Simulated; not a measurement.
## Pulling the pair apart

The pair of CO2 (SMILES O=C=O, atoms 1–3) and CO2 (SMILES O=C=O, atoms 4–6), both closed shells, in one local arrangement (a lower one may exist), relaxed at PBE0-D4/def2-TZVP:

```csv
atom,x (Å),y (Å),z (Å)
O1,-0.8573,-0.1130,-2.4699
C2,0.0854,0.0147,-1.8142
O3,1.0338,0.1429,-1.1620
O4,0.8566,0.1113,2.4713
C5,-0.0855,-0.0146,1.8142
O6,-1.0331,-0.1414,1.1607
```

CO2 is shifted rigidly along the line between the mean atom positions of the two fragments (negative: closer). Counterpoise interaction energies in kJ/mol. Computed with an electronic-structure code (basis: def2-TZVPPD); correlated methods freeze the cores. B3LYP uses VWN-RPA correlation.

| shift (Å) | PBE0-D4 | B3LYP-D4 | r2SCAN-D4 |
| --- | --- | --- | --- |
| -0.32 | -3.7 | -4.3 | -5.3 |
| -0.16 | -5.2 | -5.8 | -6.2 |
| 0.00 | -5.6 | -6.0 | -6.1 |
| 0.16 | -5.5 | -5.7 | -5.6 |
| 0.38 | -4.8 | -4.8 | -4.6 |
| 0.80 | -3.3 | -3.1 | -2.9 |
| 1.59 | -1.4 | -1.2 | -1.2 |
| 3.18 | -0.3 | -0.3 | -0.3 |

Question: What does CCSD(T) give at these shifts? (An estimate is asked for; the value comes from the calculation.)

Answer: The calculation gives: -3.3, -4.7, -5.0, -4.8, -4.1, -2.7, -1.1, -0.3 kJ/mol. For zero shift, CCSD(T) at an estimated basis limit (MP2 extrapolated from triple and quadruple zeta, plus CCSD(T) − MP2 in triple zeta) gives -5.7 kJ/mol. These are counterpoise interaction energies, counted from the two frozen fragments.

T1 diagnostic: at most 0.019.

For scale, one of the runs: CCSD(T)/def2-TZVPPD, 234 basis functions, launched by `dft run in.yaml --threads 4 --pin off --events-out ev --progress --plain --max-ram 9574MiB`. Hardware: 4 CPU threads of an Arm Neoverse V1, shared host. Wall time 2.1 min; peak host memory 4.6 GiB.
